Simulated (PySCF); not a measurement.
Compound: C3H8N (charge +1).
SMILES: `C=CC[NH3+]`

Vertical excitations from PySCF (density fitting, frozen core in the response, grid level 2 and gas phase unless stated; continuum runs use non-equilibrium linear response for the excitations) on a GFN2-xTB geometry. Reference run:

```
                                                            settings    S1, eV (f)     S2, eV (f)     S3, eV (f)     S4, eV (f)     S5, eV (f)     S6, eV (f)  T1, eV (Tamm–Dancoff)  mean α (au)
wB97X-D/STO-3G, fitting basis def2-universal-jkfit, TDA, 25 singlets  9.86 (0.002)  10.45 (0.587)  10.98 (0.042)  12.44 (0.004)  12.50 (0.025)  12.73 (0.173)                   5.04         21.0
```

What do these settings give: PBE0/pcJ-1, full TDDFT, 12 singlets?

```tsv
settings	S1, eV (f)	S2, eV (f)	S3, eV (f)	S4, eV (f)	S5, eV (f)	S6, eV (f)	T1, eV (Tamm–Dancoff)	mean α (au)
PBE0/pcJ-1, full TDDFT, 12 singlets	6.70 (0.144)	7.95 (0.266)	8.00 (0.001)	8.22 (0.015)	8.57 (0.014)	8.91 (0.052)	–	38.8
```

S1 moves by -3.16 eV; functional, basis and response scheme change together, so the shift can't be laid on one. States are counted by energy in each run and needn't keep their character from row to row.

Give the leading configurations of S1 (H = HOMO, L = LUMO) and the HOMO–LUMO gap of each run.

```tsv
settings	S1 configurations (weight)	S1 (eV)	orbital gap (eV)	S1 − gap (eV)
wB97X-D/STO-3G, fitting basis def2-universal-jkfit, TDA, 25 singlets	H−1→L 0.98	9.86	13.09	-3.23
PBE0/pcJ-1, full TDDFT, 12 singlets	H→L 0.86, H→L+1 0.13	6.70	7.47	-0.77
```

Conformer computed: `[CH2:1]=[CH:2][CH2:3][NH3+:4]`: C1–C2–C3–N4 -119°.

One conformer stands for the species.

Run times: of two timed runs behind this (inputs of 12 atoms), the shorter needed 2.4 s of wall time and the longer 20 s, on one thread of Arm Neoverse V1. For example: TDDFT PBE0/pcJ-1, 20 s. The hosts were shared with other jobs, which can slow a run.
